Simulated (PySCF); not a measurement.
Species: C4H11P.
Atom-mapped SMILES: `[CH3:1][CH2:2][PH:3][CH2:4][CH3:5]` (hydrogens: H6, H7, H8 on C1; H9, H10 on C2; H11 on P3; H12, H13 on C4; H14, H15, H16 on C5)

Torsions of this conformer, `[CH3:1][CH2:2][PH:3][CH2:4][CH3:5]`: C1–C2–P3–C4 168°, C2–P3–C4–C5 -169°.

The closed-shell ground state was solved at several levels (PySCF, density fitting, gas phase, non-relativistic). The structure is a single PBE0-D3(BJ)/def2-SVP conformer in the gas phase; no vibrational or solvent corrections.

| level | basis functions | total energy (Eh) | HOMO (eV) | LUMO (eV) | gap (eV) | dipole (D) |
| --- | --- | --- | --- | --- | --- | --- |
| KT3/pcSseg-1 | 147 | -505.5194 | -5.59 | 0.02 | 5.61 | 1.27 |
| BP86/pcSseg-1 | 147 | -500.3982 | -5.60 | 0.02 | 5.62 | 1.36 |
| PBE0/pcSseg-1 | 147 | -500.0321 | -6.65 | 0.91 | 7.56 | 1.38 |
| BLYP/pcSseg-1 | 147 | -500.2530 | -5.37 | 0.15 | 5.52 | 1.26 |
| KT2/pcSseg-1 | 147 | -505.9501 | -5.58 | -0.09 | 5.49 | 1.31 |
| OPBE/pcSseg-1 | 147 | -500.2669 | -5.47 | 0.30 | 5.77 | 1.41 |
| B97-D/pcSseg-1 | 147 | -500.2412 | -5.47 | 0.20 | 5.67 | 1.33 |
| PBE/pcSseg-1 | 147 | -499.9710 | -5.50 | 0.07 | 5.57 | 1.35 |
| LDA/pcSseg-1 | 147 | -497.5803 | -5.56 | -0.15 | 5.41 | 1.40 |
| B3LYP/pcSseg-1 | 147 | -500.3923 | -6.45 | 0.65 | 7.10 | 1.29 |
| mPW1PW91/pcSseg-1 | 147 | -500.3455 | -6.68 | 0.94 | 7.62 | 1.37 |

Problem. Estimate the row for HF/pcSseg-1, a basis of 147 functions; the other rows only guide the guess.

Solution. Total energy -498.5595 Eh, HOMO -9.29 eV, LUMO 3.90 eV, gap 13.19 eV, dipole 1.36 D.

Problem. Over all these levels, which gives the widest orbital gap and which the narrowest?

Solution. HF/pcSseg-1 (Hartree–Fock, all exact exchange) has the widest, 13.19 eV, and LDA/pcSseg-1 (LDA) the narrowest, 5.41 eV. From the narrowest to the widest the HOMO moves by -3.73 eV and the LUMO by +4.05 eV.

Problem. In the pcSseg-1 basis, how does the gap go with the fixed share of exact exchange?

Solution. LDA (0 %) 5.41 eV; KT2 (0 %) 5.49 eV; BLYP (0 %) 5.52 eV; PBE (0 %) 5.57 eV; KT3 (0 %) 5.61 eV; BP86 (0 %) 5.62 eV; B97-D (0 %) 5.67 eV; OPBE (0 %) 5.77 eV; B3LYP (20 %) 7.10 eV; PBE0 (25 %) 7.56 eV; mPW1PW91 (25 %) 7.62 eV; HF (100 %) 13.19 eV. Each rise in the share widens the gap here.

Problem. How far do the dipole and the HOMO energy spread over the levels?

Solution. The dipole runs from 1.26 to 1.41 D (mean 1.34 D) and the HOMO from -9.29 to -5.37 eV.

B97-D is run here without its empirical dispersion term; that term would change no orbital, density or response property at a fixed geometry.

Cost: 12 timed runs behind this (inputs of 16 atoms) took 6 to 19 s of wall time each (median 18 s), on one thread of Arm Neoverse V1. For example: HF/pcSseg-1 NMR shielding, 6 s; B3LYP/pcSseg-1 NMR shielding, 12 s; LDA/pcSseg-1 NMR shielding, 15 s; B97-D/pcSseg-1 NMR shielding, 18 s; BP86/pcSseg-1 NMR shielding, 18 s; KT3/pcSseg-1 NMR shielding, 19 s. Each time covers all that its run computed. The hosts were shared with other jobs.
